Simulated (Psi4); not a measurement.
**[NO2]+ (SMILES O=[N+]=O): MP3/def2-TZVPPD**

What is the energy change on altering one bond length of [NO2]+ at MP3/def2-TZVPPD? 

The results are computed with Psi4 1.11.

## 1. The molecule

The species is [NO2]+ (3 atoms), meant as a singlet with charge +1. As SMILES, `O=[N+]=O`. The shape is that of a PBE0-D4/def2-TZVP optimisation.

Bond lengths: O1–N2 1.110 Å, N2–O3 1.110 Å. Angles: O1–N2–O3 180.0°.

## 2. A single-point energy at MP3/def2-TZVPPD

The input, no2.json:

```json
{
 "schema_name": "qcschema_input",
 "schema_version": 1,
 "molecule": {
  "schema_name": "qcschema_molecule",
  "schema_version": 2,
  "symbols": ["O", "N", "O"],
  "geometry": [-1.08277527, 1.75181391, -0.3960488, -1.89e-05, -1.89e-05, 0.0, 1.08279417, -1.75179501, 0.3960488],
  "molecular_charge": 1,
  "molecular_multiplicity": 1,
  "fix_symmetry": "c1",
  "fix_com": true,
  "fix_orientation": true
 },
 "driver": "energy",
 "model": {
  "method": "mp3",
  "basis": "def2-TZVPPD"
 },
 "keywords": {
  "puream": true,
  "e_convergence": 1e-09,
  "d_convergence": 1e-08,
  "scf_type": "pk",
  "num_frozen_docc": 3,
  "mp_type": "conv"
 }
}
```

The run is started by

```bash
$ psi4 --qcschema no2.json -n 1 --memory 2200MB
```

stdout (excerpt; [...] marks lines left out):

```text
[...]
  Running in c1 symmetry.
[...]
  Nuclear repulsion =   68.664162361828446
[...]
  Multiplicity = 1
[...]
  Nalpha       = 11
  Nbeta        = 11
[...]
    Number of basis functions: 117
[...]
   @RHF iter   1:  -203.62692201979675    3.45762e-01   5.31538e-03 DIIS/ADIIS
[...]
   @RHF iter  10:  -203.77760843546608   -8.53504e-11   3.87583e-09 DIIS
[...]
    Orbital Energies [Eh]
    ---------------------
    Doubly Occupied:
       1A    -21.104314     2A    -21.104242     3A    -16.309259
       4A     -2.116108     5A     -1.976786     6A     -1.265976
       7A     -1.201603     8A     -1.201603     9A     -1.179003
      10A     -0.923138    11A     -0.923138
[...]
  @RHF Final Energy:  -203.77760843546608
   => Energetics <=
    Nuclear Repulsion Energy =             68.6641623618284456
    One-Electron Energy =                -406.2731969029244965
    Two-Electron Energy =                 133.8314261056299586
    Total Energy =                       -203.7776084354660782
[...]
 Multipole Moments:
 ------------------------------------------------------------------------------------
     Multipole            Electronic (a.u.)      Nuclear  (a.u.)        Total (a.u.)
 ------------------------------------------------------------------------------------
 L = 1.  Multiply by 2.5417464519 to convert [e a0] to [Debye]
 Dipole X            :         -0.0000194            0.0000189           -0.0000005
 Dipole Y            :         -0.0000502            0.0000189           -0.0000313
 Dipole Z            :          0.0000043            0.0000000            0.0000043
 Magnitude           :                                                    0.0000316
[...]
	SCS-MP2 Total Energy (a.u.)        :  -204.43601797676422
	SOS-MP2 Total Energy (a.u.)        :  -204.42333977858843
[...]
	SOS-PI-MP2 Total Energy (a.u.)     :  -204.47301142036707
[...]
	MP2 Total Energy (a.u.)            :  -204.46137437311583
[...]
	SCS-MP3 Total Energy (a.u.)        :  -204.42443420040007
[...]
	MP3 Total Energy (a.u.)            :  -204.41503926765930
[...]
```

The result, in JSON:

```text
{
 "driver": "energy",
 "model": {
  "method": "mp3",
  "basis": "def2-TZVPPD"
 },
 "success": true,
 "return_result": -204.4150392676593,
 "properties": {
  "calcinfo_nbasis": 117,
  "calcinfo_nmo": 117,
  "calcinfo_nalpha": 11,
  "calcinfo_nbeta": 11,
  "calcinfo_natom": 3,
  "nuclear_repulsion_energy": 68.66416236182845,
  "return_energy": -204.4150392676593,
  "scf_one_electron_energy": -406.2731969029245,
  "scf_two_electron_energy": 133.83142610562996,
  "scf_dipole_moment": [-5.367645168341539e-07, -3.134286461214941e-05, 4.3042283734417985e-06],
  "scf_total_energy": -203.77760843546608,
  "scf_iterations": 10,
  "mp2_same_spin_correlation_energy": -0.18704951986333046,
  "mp2_opposite_spin_correlation_energy": -0.496716417786418,
  "mp2_singles_energy": 0.0,
  "mp2_doubles_energy": -0.6837659376497485,
  "mp2_correlation_energy": -0.6837659376497527,
  "mp2_total_energy": -204.46137437311583
 }
}
```

Run time: 23 s. Hardware: 1 thread of Intel Xeon Platinum 8259CL at 2.50GHz (Skylake/Cascade Lake), shared host; peak memory 2.1 GiB.

## 3. The distorted shape, same level

The input, no2.xyz:

```xyz
3
NO2
O     -0.859484     1.390565    -0.314377
N     -0.000010    -0.000010     0.000000
O      0.572990    -0.927010     0.209580
```

The input, no2_ase.py:

```python
import numpy as np
from ase.calculators.psi4 import Psi4
from ase.io import read

atoms = read('no2.xyz')
calc = Psi4(atoms=atoms, method='mp3', basis='def2-TZVPPD', memory='2200MB', num_threads=1, charge=1, multiplicity=1, label='psi4-calc', reference='rhf')
calc.psi4.set_options({'puream': True, 'e_convergence': 1e-09, 'd_convergence': 1e-08, 'scf_type': 'pk', 'num_frozen_docc': 3, 'mp_type': 'conv'})
atoms.calc = calc

print(f'energy: {atoms.get_potential_energy():.6f} eV')
```

The run is started by

```bash
$ python no2_ase.py
```

psi4-calc.dat (excerpt; [...] marks lines left out):

```text
[...]
  Running in c1 symmetry.
[...]
  Nuclear repulsion =   56.710993319376783
[...]
  Multiplicity = 1
[...]
  Nalpha       = 11
  Nbeta        = 11
[...]
    Number of basis functions: 117
[...]
   @RHF iter   1:  -203.22153848009907   -3.43083e-01   6.99344e-03 ADIIS/DIIS
[...]
   @RHF iter  13:  -203.63032927986069   -5.48539e-12   4.31903e-09 DIIS
[...]
    Orbital Energies [Eh]
    ---------------------
    Doubly Occupied:
       1A    -21.207633     2A    -20.977562     3A    -16.277303
       4A     -2.106231     5A     -1.595016     6A     -1.339725
       7A     -1.131280     8A     -1.130985     9A     -1.130985
      10A     -0.836089    11A     -0.836089
[...]
  @RHF Final Energy:  -203.63032927986069
   => Energetics <=
    Nuclear Repulsion Energy =             56.7109933193767830
    One-Electron Energy =                -383.5448476612739910
    Two-Electron Energy =                 123.2035250620365332
    Total Energy =                       -203.6303292798606890
[...]
 Multipole Moments:
 ------------------------------------------------------------------------------------
     Multipole            Electronic (a.u.)      Nuclear  (a.u.)        Total (a.u.)
 ------------------------------------------------------------------------------------
 L = 1.  Multiply by 2.5417464519 to convert [e a0] to [Debye]
 Dipole X            :          0.4910999           -0.0007085            0.4903915
 Dipole Y            :         -0.7945644            0.0011464           -0.7934179
 Dipole Z            :          0.1796331           -0.0002592            0.1793739
 Magnitude           :                                                    0.9498267
[...]
	SCS-MP2 Total Energy (a.u.)        :  -204.24696605327301
	SOS-MP2 Total Energy (a.u.)        :  -204.24062845347518
[...]
	SOS-PI-MP2 Total Energy (a.u.)     :  -204.28757454375321
[...]
	MP2 Total Energy (a.u.)            :  -204.25964125286873
[...]
	SCS-MP3 Total Energy (a.u.)        :  -204.24223218264967
[...]
	MP3 Total Energy (a.u.)            :  -204.24070577037543
[...]
```

Standard output:

```text
energy: -5557.672687 eV
```

Wall time 23 s (1 thread of Intel Xeon Platinum 8259CL at 2.50GHz (Skylake/Cascade Lake), shared host); peak memory 2.1 GiB.

## 4. Outcome

Level: MP3/def2-TZVPPD, 3 core orbitals frozen.

| quantity | value |
| --- | --- |
| first shape: total energy | -204.41504 Eh |
| first shape: HOMO energy (Hartree–Fock orbitals) | -25.12 eV |
| first shape: LUMO energy (Hartree–Fock orbitals) | -6.04 eV |
| first shape: HOMO–LUMO gap (Hartree–Fock orbitals) | 19.08 eV |
| first shape: correlation energy (3 core orbitals frozen) | -637.4 mEh |
| distorted shape: total energy | -204.24071 Eh |
| distorted shape: HOMO energy (Hartree–Fock orbitals) | -22.75 eV |
| distorted shape: LUMO energy (Hartree–Fock orbitals) | -8.34 eV |
| distorted shape: HOMO–LUMO gap (Hartree–Fock orbitals) | 14.41 eV |
| distorted shape: correlation energy (3 core orbitals frozen) | -610.4 mEh |
| energy change with the O1–N2 bond stretched from 1.110 to 1.665 Å | 4.744 eV |

With the O1–N2 bond stretched from 1.110 to 1.665 Å the energy rises by 4.74 eV (458 kJ/mol). The first shape isn't relaxed at this level, so the change isn't measured from a minimum.
